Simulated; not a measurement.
A run for the program: R-B97M-V/def2-TZVPPD on CHN (SMILES C#N) with ghost functions. Files ending in .json are basis or fitting sets from the Basis Set Exchange.

Input:
```yaml
crystal:
  periodic: [false, false, false]
  atoms:
    - {symbol: C, position_ang: [-0.10278605, 0.99551745, 3.05019412]}
    - {symbol: N, position_ang: [-0.16310760, 0.34697049, 2.10989060]}
    - {symbol: H, position_ang: [-0.04639318, 1.60010089, 3.92788695]}
basis:
  gaussian:
    orbitals: def2-TZVPPD.json
    ghost_atoms:
      - {symbol: Cl, position_ang: [-0.34072141, -1.53255421, -0.63115343]}
      - {symbol: H, position_ang: [-0.27153273, -0.80216449, 0.43500010]}
hamiltonian:
  xc: {name: B97M-V}
scf: {lower_state_search: off}
```

Task: Give the final energy of this run.

Result: -93.4514 hartree.
